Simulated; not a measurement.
in.yaml

```yaml
crystal:
  periodic: [false, false, false]
  atoms:
    - {symbol: Ga, position_ang: [0.051584, -0.061678, 1.114230]}
    - {symbol: Al, position_ang: [-0.113290, 0.545248, -1.318575]}
    - {symbol: O, position_ang: [-0.036669, -0.773544, -2.515687]}
    - {symbol: H, position_ang: [0.046439, 1.949486, -1.846129]}
basis:
  gaussian: {orbitals: cc-pVDZ}
magnetization: {spin_polarized: true, initial_magnetization: 3}
hamiltonian: {xc: {name: PBE}, pseudopotentials: {relativity: none}}
correlation: {method: bccd, electrons: outside_noble_gas, diis_vectors: 4}
```

```sh
$ dft run in.yaml --threads 1 --pin off --events-out ev --progress --plain --max-ram 2393MiB
```

Output:

```
675 factors; integrals over basis functions are off by at most 7.4e-4 eV
mean field evaluation 1: about -61008.6068 eV, gradient 4.7e1 eV
mean field evaluation 2: about -61008.6079 eV, gradient 4.7e1 eV
mean field evaluation 4: about -61010.2964 eV, gradient 3.4e1 eV
mean field evaluation 8: about -61020.1338 eV, gradient 5.5e0 eV
mean field evaluation 16: about -61020.5380 eV, gradient 4.8e-1 eV
mean field evaluation 32: about -61020.5395 eV, gradient 1.4e-5 eV
mean field evaluation 64: about -61020.3509 eV, gradient 2.5e0 eV
mean field evaluation 96: about -60957.6150 eV, gradient 6.6e1 eV
mean field evaluation 128: about -60978.0123 eV, gradient 3.3e1 eV
mean field -61020.53945043 eV, -2242.4634635961 hartree, gradient 7.2e-6 eV, S^2 3.754570; 10 other end points of the search recorded, 0 dependent functions left out
20 core orbitals not correlated, not the lowest: weight in the atoms' cores, before any rotation towards them, 0.999 or more for the frozen orbitals, at most 0.000 for the correlated occupied ones
reference -60966.69412478 eV, -2240.4846843762 hartree; 8, 5 occupied and 36, 39 virtual orbitals, 675 factors
second order -6.90325389 eV of doubles, -0.63185174 eV of singles
cycle   1  -7.64903435 eV  change   -1.2e-1 eV  update   1.1e-1
...
cycle  24  -8.03583865 eV  change    1.2e-5 eV  update   6.2e-5
cycle  25  -8.03585241 eV  change   -1.4e-5 eV  update   5.7e-5
cycle  26  -8.03584376 eV  change    8.6e-6 eV  update   5.0e-5
cycle  27  -8.03584382 eV  change   -5.9e-8 eV  update   4.3e-5
cycle  28  -8.03583681 eV  change    7.0e-6 eV  update   3.6e-5
cycle  29  -8.03583241 eV  change    4.4e-6 eV  update   2.9e-5
cycle  30  -8.03583823 eV  change   -5.8e-6 eV  update   2.3e-5
cycle  31  -8.03583724 eV  change    9.9e-7 eV  update   1.9e-5
cycle  32  -8.03584256 eV  change   -5.3e-6 eV  update   1.7e-5
cycle  33  -8.03584405 eV  change   -1.5e-6 eV  update   1.5e-5
Total energy: -60974.72996883 eV, -2240.7799961981 hartree
```

Ran on 1 thread of Arm Neoverse V2, shared host: 18 s wall, 0.19 GiB peak host memory.
